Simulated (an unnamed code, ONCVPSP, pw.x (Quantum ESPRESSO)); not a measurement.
## arsenic (As): does the ONCV potential hold in the solid?

```json
{
 "Element": "arsenic (As)",
 "Generator": "ONCVPSP 4.0.1",
 "Type": "optimised norm-conserving Vanderbilt (ONCV)",
 "Functional": "PBE",
 "Relativity": "scalar-relativistic",
 "Frozen core": "[Ar] 3d10",
 "Valence charge": "5",
 "Reference configuration": "4s1 4p4",
 "Partial waves": "4s: rc 1.45 bohr, ncon 3, nbas 6, qcut 5 1/bohr, 2 projectors, debl 0.7 Ha; 4p: rc 1.70 bohr, ncon 3, nbas 7, qcut 5.2 1/bohr, 1 projector",
 "Local potential": "polynomial inside 1.30 bohr (lpopt 5, dvloc0 4 Ha)",
 "Core correction": "Teter function fitted to the true core (icmod 2), fcfact 0.65"
}
```

Atomic tests: cutoffs needed: 10 Ha and 13 Ha (the cutoffs (Ha) at which the residual kinetic energy of the hardest occupied pseudo-wave falls to 1 and 0.1 mHa per electron); ghost test: no bound ghost flagged; GHOST(+) flagged for s at 108.5 eV; largest excitation error: +12 meV (all-electron minus pseudo) for 4s2 4p1, out of 4 test configurations.

Crystal test: diamond As in pw.x 7.5, no spin, 8³ k-points, Fermi–Dirac smearing 0.01 Ry, cutoffs 50/200 Ry. The reference is all-electron LAPW (unnamed code) with the same functional, mesh and smearing; V0 and B0 come from Birch–Murnaghan fits to the pressures at five volumes. Errors are pseudo minus all-electron; Δ is the rms difference of the E(V) curves that follow from these fits, minima aligned, over ±6 % about the mean V0. Mesh and smearing are coarse, so the numbers serve the comparison and aren't converged zero-temperature values; the lattice is a test structure that the element need not adopt.

| V (Å³/atom) | P all-electron (GPa) | P pseudo (GPa) |
| --- | --- | --- |
| 27.211 | 2.62 | -4.50 |
| 27.927 | 1.24 | -5.18 |
| 28.643 | 0.02 | -5.79 |
| 29.359 | -1.07 | -6.33 |
| 30.075 | -2.04 | -6.81 |

All-electron: a0 = 6.120 Å (V0 = 28.65 Å³/atom), B0 = 46.1 GPa.

Pseudopotential: mean pressure error (GPa): -5.88. The pressure does not cross zero within the volumes sampled, so no fit is given. This is a poor potential for the solid. 

Task: At the middle volume, how do free energy and pressure move when the wave cutoff is lowered (ecutrho kept at four times it)?

Result:

| cutoff (Ry) | shift of F (meV/atom) | shift of P (GPa) |
| --- | --- | --- |
| 22 | +42.5 | -1.53 |
| 30 | +3.0 | -0.01 |
| 40 | +1.0 | -0.04 |

The 8 pw.x runs together took about 53 s on one core of a shared server CPU.
